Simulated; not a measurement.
A nudged elastic band was laid between two geometries of CH4O + H4Si (11 atoms, charge 0, multiplicity 1).

All numbers below come from an electronic-structure code, RKS PBE-D4/6-31G*.

| Property | Result |
| --- | --- |
| movable images | 5 |
| climbing image | yes |
| spring | 5.0 eV/Å² |
| optimiser | quadratic models (default) |
| start path | through a guess of the saddle point |
| force threshold | 0.05 eV/Å |
| iteration limit | 60 |
| end points | relaxed |

Image 0:

```xyz
11
Properties=species:S:1:pos:R:3
Si 0.460 0.059 -0.107
H 0.367 -0.200 1.368
H 1.910 -0.078 -0.485
H 0.017 1.446 -0.442
H -0.307 -0.974 -0.873
O -2.393 0.252 0.769
C -3.161 -0.840 0.261
H -2.575 -1.780 0.189
H -4.071 -1.031 0.866
H -3.475 -0.554 -0.755
H -2.140 0.022 1.685
```

Image 6:

```xyz
11
Properties=species:S:1:pos:R:3
Si -0.152 -0.141 -0.818
H -1.603 0.124 3.499
H 1.175 0.049 -0.158
H -0.550 1.109 -1.560
H -0.071 -1.263 -1.822
O -1.234 -0.493 0.415
C -2.605 -0.719 0.087
H -2.731 -1.620 -0.546
H -3.154 -0.873 1.031
H -3.052 0.149 -0.440
H -1.390 -0.001 2.788
```

(1) Which bonds break or form, and what moves?

(2) Give the energies along the band, and the barrier.

(3) What is the geometry of the highest image?

## Answers

(1) Bonds broken: Si1–H2, O6–H11. Bonds formed: Si1–O6, H2–H11. CH4O + H4Si becomes CH6OSi + H2.

(2) The run converged. The highest image is number 2 of 0 to 6, 1.39 eV above the first end and 1.95 eV above the last; the last end lies 0.56 eV below the first. Neighbouring images differ by up to 1.8 eV, so the band resolves the path poorly. A vibrational analysis at the climbing image gives one clearly imaginary mode, 1200i cm⁻¹: a first-order saddle point. The orbitals stay closed-shell, which can raise the energy where a bond breaks towards radicals; this wasn't checked here.

```
image  path coordinate (Å)  energy (eV)  Si1–H2 (Å)  O6–H11 (Å)  Si1–O6 (Å)
    0                 0.00         0.00        1.50        0.98        2.99
    1                 1.82         0.11        1.50        0.98        2.61
    2                 3.64         1.39        1.80        1.15        1.91
    3                 4.99        -0.44        2.90        2.12        1.68
    4                 6.34        -0.55        3.99        2.49        1.68
    5                 7.69        -0.55        4.40        2.44        1.68
    6                 9.04        -0.56        4.56        2.43        1.68
```

(3) 
```xyz
11
Properties=species:S:1:pos:R:3
Si -0.128 -0.014 -0.105
H 0.004 -0.725 1.538
H 0.989 0.932 0.224
H -0.800 0.657 -1.292
H 0.334 -1.327 -0.670
O -1.806 0.043 0.796
C -2.985 -0.570 0.225
H -2.863 -1.666 0.151
H -3.846 -0.329 0.865
H -3.137 -0.146 -0.779
H -1.128 -0.535 1.525
```

Run time: 4.2 min on 1 thread of Arm Neoverse V1, with other jobs on the host, peak memory 0.12 GiB.
